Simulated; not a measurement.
`CN(C)CF`, charge 0, multiplicity 1.

Task: Give a relaxed structure at PBE0-D4/def2-TZVP. (Estimate.)

Result: the program gave:
```xyz
13

C     0.5103    0.7767    1.0418
N    -0.1394   -0.2570    0.2668
C     0.7767   -1.0210   -0.5507
C    -1.3225    0.1279   -0.3656
F    -1.1306    1.0729   -1.4003
H    -0.2249    1.2776    1.6748
H     1.2657    0.3255    1.6894
H     1.0022    1.5361    0.4176
H     0.2335   -1.8159   -1.0656
H     1.5338   -1.4839    0.0865
H     1.2906   -0.4095   -1.3059
H    -1.7986   -0.7344   -0.8377
H    -1.9970    0.6051    0.3489
```
Point group Cs.
This is one stationary point; other conformers may exist.

Wall-clock time of a run on this molecule: PBE0-D4/def2-TZVP vibrational analysis, 2.2 min. It ran on 4 threads of Arm Neoverse V2. Shared host; development build.
